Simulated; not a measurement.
Results of PBE0-D3(BJ) (plane waves, PAW) for diamond-structure Ge.

Run with plane-wave cutoff 460 eV, 8×8×8 k mesh, Fermi–Dirac smearing 0.01 eV, scalar-relativistic PAW data made under PBE.

Properties against volume:

```json
[
 {"V (Å³/atom)": "21.088", "P (GPa)": "4.62", "direct gap at Γ (eV)": "2.170"},
 {"V (Å³/atom)": "21.643", "P (GPa)": "2.14", "direct gap at Γ (eV)": "1.879"},
 {"V (Å³/atom)": "22.038", "P (GPa)": "0.58", "direct gap at Γ (eV)": "1.677"},
 {"V (Å³/atom)": "22.974", "P (GPa)": "-2.52", "direct gap at Γ (eV)": "1.217"},
 {"V (Å³/atom)": "23.308", "P (GPa)": "-3.46", "direct gap at Γ (eV)": "1.059"}
]
```

At the equilibrium volume the fundamental gap (1.44 eV, on the SCF mesh) lies elsewhere than Γ–Γ. At the two largest volumes in the table, the direct gap at Γ is itself the smallest gap on the mesh.

Spin–orbit coupling is not included.

The program is a code for electronic structure.
